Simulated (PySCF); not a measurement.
Species: penta-2,4-diynenitrile, C5HN.
InChI=1S/C5HN/c1-2-3-4-5-6/h1H

The closed-shell ground state was solved at several levels (PySCF, density fitting, gas phase, non-relativistic). Geometry: GFN2-xTB; no solvent, vibrations or thermal averaging.

```
              level  basis functions  HOMO (eV)  LUMO (eV)  gap (eV)  dipole (D)
        B3LYP/pcJ-1              172      -8.10      -2.67      5.43        4.61
CAM-B3LYP/def2-SVPD              128      -9.51      -1.41      8.10        4.67
```

Estimate the row for PBE0/pcSseg-1, a basis of 107 functions; the other rows only guide the guess.

HOMO -8.34 eV, LUMO -2.50 eV, gap 5.84 eV, dipole 4.62 D.

Over all these levels, which gives the widest orbital gap and which the narrowest?

CAM-B3LYP/def2-SVPD (range-separated hybrid) has the widest, 8.10 eV, and B3LYP/pcJ-1 (global hybrid, 20 % exact exchange) the narrowest, 5.43 eV. Functional and basis both differ between the two, so the spread mixes both effects.

How far do the dipole and the HOMO energy spread over the levels?

The dipole runs from 4.61 to 4.67 D (mean 4.63 D) and the HOMO from -9.51 to -8.10 eV.

Wall times with 7 atoms in the input: PBE0/pcSseg-1 NMR shielding, 5.9 s; TDDFT CAM-B3LYP/def2-SVPD, 13 s; B3LYP/pcJ-1 indirect spin-spin coupling, 19 s. They ran on one thread (processor not recorded). The times give a sense of scale, and aren't a controlled comparison.
